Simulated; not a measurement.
We consider Sb2O3 (Pccn, No. 56), described by LDA (PAW).

Run with plane-wave cutoff 520 eV, 8×6×4 k mesh (along the axes of the cell as run), Fermi–Dirac smearing 0.01 eV, scalar-relativistic PAW data made under PBE.

Properties against volume:

Shape and atoms are relaxed at each volume.

| V (Å³/atom) | P (GPa) | direct gap at Γ (eV) |
|---|---|---|
| 14.916 | 1.72 | 1.421 |
| 15.227 | 0.78 | 1.571 |
| 15.537 | -0.01 | 1.714 |
| 15.848 | -0.66 | 1.845 |
| 16.159 | -1.20 | 1.972 |

A straight line through the gaps at Γ against ln V gives a volume deformation potential dE_g(Γ)/d ln V of 6.9 eV: the gap at Γ narrows under compression.

Note: the relaxation could not lower the start's symmetry, so the cell can be a saddle point above a distorted one; the volume lies 6 % below that of the published cell.

Spin–orbit coupling is not included.
